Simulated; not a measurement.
Frontier orbitals of C3H6ClF (`CC(C)(F)Cl`).

Z-matrix (Å, degrees):
```
C
C 1 1.506
H 1 1.089 2 110.0
H 1 1.090 2 110.4 3 -120.5
H 1 1.092 2 109.0 3 119.7
C 2 1.506 1 114.9 3 -178.9
F 2 1.372 1 108.5 3 -57.4
Cl 2 1.802 1 109.1 3 58.3
H 6 1.089 2 110.0 1 178.9
H 6 1.090 2 110.4 1 -60.6
H 6 1.092 2 109.0 1 59.3
```

Charge 0, multiplicity 1. All single points use the PBE0-D4/def2-TZVP geometry. Basis def2-TZVPP.

```tsv
functional	HOMO (eV)	LUMO (eV)	gap (eV)
PBE	-7.14	-0.42	6.72
revPBE	-7.08	-0.32	6.76
B97M-V	-7.62	-0.08	7.54
PBE0	-8.59	0.72	9.31
B3LYP	-8.34	0.41	8.75
ωB97M-V	-10.93	2.57	13.50
HF	-12.02	3.67	15.69
```

Against PBE, PBE0 changes HOMO and LUMO by −1.45 and +1.14 eV, ωB97M-V by −3.79 and +2.99 eV. A gap of 6.72 eV thus becomes 13.50 eV for the same molecule, so an orbital gap means little without its functional. A positive LUMO is unbound and depends on the basis.

B3LYP here is the variant with VWN-RPA as its local correlation; programs differ in this.

Wall-clock times of runs on this molecule (11 atoms): PBE0-D4/def2-TZVPP single point, 2.9 s; B97M-V/def2-TZVPP single point, 9.5 s; PBE0-D4/def2-TZVP relaxation, 21 s; PBE0-D4/def2-TZVP vibrational analysis, 2.4 min. They ran on 4 threads of Arm Neoverse V1. The hosts were shared, and the program was a development build.
